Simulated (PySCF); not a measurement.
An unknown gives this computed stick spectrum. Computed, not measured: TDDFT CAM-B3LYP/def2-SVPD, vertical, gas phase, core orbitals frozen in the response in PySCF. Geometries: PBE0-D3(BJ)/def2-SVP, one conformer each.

```json
{"state": "S1", "E (eV)": "7.06", "f": "0.0071", "main configurations (H = HOMO, L = LUMO)": "H→L (78%), H→L+2 (13%)"}
{"state": "S2", "E (eV)": "7.98", "f": "0.013", "main configurations (H = HOMO, L = LUMO)": "H-1→L (67%), H→L+2 (13%), H→L (10%)"}
{"state": "S3", "E (eV)": "8.38", "f": "0.0039", "main configurations (H = HOMO, L = LUMO)": "H→L+2 (39%), H-1→L (19%), H→L+3 (9%)"}
{"state": "S4", "E (eV)": "8.50", "f": "0.027", "main configurations (H = HOMO, L = LUMO)": "H→L+3 (66%), H→L+2 (9%)"}
{"state": "S5", "E (eV)": "8.63", "f": "0.032", "main configurations (H = HOMO, L = LUMO)": "H-2→L (59%), H-2→L+2 (9%), H-3→L (8%)"}
{"state": "S6", "E (eV)": "8.69", "f": "0.030", "main configurations (H = HOMO, L = LUMO)": "H→L+1 (50%), H→L+5 (16%), H→L+3 (12%)"}
{"state": "S7", "E (eV)": "8.83", "f": "0.043", "main configurations (H = HOMO, L = LUMO)": "H-3→L (38%), H-1→L+2 (14%), H-4→L (8%)"}
{"state": "S8", "E (eV)": "8.87", "f": "0.012", "main configurations (H = HOMO, L = LUMO)": "H-4→L (34%), H-3→L (19%), H-1→L+2 (18%)"}
{"state": "S9", "E (eV)": "8.96", "f": "0.025", "main configurations (H = HOMO, L = LUMO)": "H→L+4 (31%), H→L+5 (19%), H-1→L+2 (14%)"}
{"state": "S10", "E (eV)": "9.09", "f": "0.055", "main configurations (H = HOMO, L = LUMO)": "H-2→L+1 (46%), H-2→L (9%)"}
```

Orbital energies (eV): HOMO-3 -10.84, HOMO-2 -10.70, HOMO-1 -10.29, HOMO -9.57, LUMO 0.93, LUMO+1 1.69, LUMO+2 1.83.

Question: Which candidate is it?
A. `C#CC=C`
B. `[SiH2](C#N)OC`
C. `OCC[SiH3]`
D. `CO[SiH2]C`

Answer: C. Its S1 lies at 7.06 eV; the nearest of the others has S1 at 6.81 eV. S1 is HOMO→LUMO (78%), HOMO→LUMO+2 (13%). Löwdin shares by element: HOMO oxygen 46%, carbon 29%, hydrogen 10% or more; LUMO silicon 21%, oxygen 15%, carbon 12% or more, hydrogen 11% or more (atoms not listed hold the other 41%). At the same level the other candidates give, for their lowest levels:
- `CO[SiH2]C#N`: 6.81 eV (f 0.001); 6.98 eV (f 0.002); 7.29 eV (f 0.003); 7.36 eV (f 0.001); 7.69 eV (f 0.006); T1 5.73 eV; HOMO -10.41, LUMO 0.03 eV
- `C#CC=C`: 5.41 eV (f 0.000); 5.66 eV (f 0.247); 6.16 eV (f 0.001); 7.12 eV (f 0.001); 7.61 eV (f 0.439); T1 3.41 eV; HOMO -8.45, LUMO 0.06 eV
- `CO[SiH2]C`: 7.34 eV (f 0.006); 7.87 eV (f 0.020); 8.09 eV (f 0.025); 8.16 eV (f 0.034); 8.52 eV (f 0.091); T1 7.02 eV; HOMO -9.40, LUMO 1.34 eV

Conformer computed: `[OH:1][CH2:2][CH2:3][SiH3:4]`: O1–C2–C3–Si4 -46°, H–O1–C2–C3 -61°.
Triplets come from the Tamm–Dancoff approximation.

Time and hardware: 4 timed runs behind this (TDDFT CAM-B3LYP/def2-SVPD; inputs of 8 to 12 atoms) took 21 s to 2.3 min of wall time each, on one thread (processor not recorded).
